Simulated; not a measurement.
**Counterpoise correction, worked out**

The pair of N2 (SMILES N#N, atoms 1–2) and CS2 (SMILES S=C=S, atoms 3–5), both closed shells, in one local arrangement (a lower one may exist), relaxed at PBE0-D4/def2-TZVP:

N1  (-0.116, -0.548, -3.554)
N2  (0.004, 0.280, -2.857)
S3  (0.091, 0.614, 0.681)
C4  (0.037, 0.090, 2.137)
S5  (-0.017, -0.435, 3.593)
(Å)

Program: an electronic-structure code. Basis: def2-TZVPPD. Cores are frozen in the correlated methods.

CCSD(T) total energies in eV:

| system | geometry | basis functions | energy |
| --- | --- | --- | --- |
| pair | pair | all | -25657.14840 |
| N2 | as in the pair | all (partner as ghosts) | -2976.34844 |
| CS2 | as in the pair | all (partner as ghosts) | -22680.78102 |
| N2 | as in the pair | its own | -2976.34359 |
| CS2 | as in the pair | its own | -22680.77674 |
| N2 | free (PBE0-D4 minimum) | its own | -2976.34376 |
| CS2 | free (PBE0-D4 minimum) | its own | -22680.77650 |

Work out the interaction energy with and without the counterpoise correction, the superposition error, and the binding energy from the relaxed fragments.

Without correction: -25657.14840 − (-2976.34359) − (-22680.77674) = -0.02807 eV.
With correction (each fragment in the whole basis): -25657.14840 − (-2976.34844) − (-22680.78102) = -0.01894 eV = -0.44 kcal/mol.
The superposition error is the difference, 0.00913 eV, 33 % of the uncorrected value: each fragment borrows its partner's functions.
Deformation from the free shapes: 0.00017 eV for N2 and -0.00024 eV for CS2 (a small negative value is possible, since the free shapes are minima of another method).
Binding energy from relaxed fragments: -0.01894 + 0.00017 + (-0.00024) = -0.01901 eV = -0.44 kcal/mol (electronic, without zero-point energy; negative means bound). For comparison, the corrected interaction energy by CCSD(T) at an estimated basis limit (MP2 extrapolated from triple and quadruple zeta, plus CCSD(T) − MP2 in triple zeta) is -0.022 eV.

No T1 diagnostic of these runs exceeds 0.021.

For scale, one of the runs: CCSD(T)/def2-TZVPPD, 213 basis functions, launched by `dft run in.yaml --threads 4 --pin off --events-out ev --progress --plain --max-ram 9574MiB`. The run took 29 s on 4 CPU threads of an Intel Xeon Platinum 8488C (shared host), with 2.9 GiB of host memory at its peak.
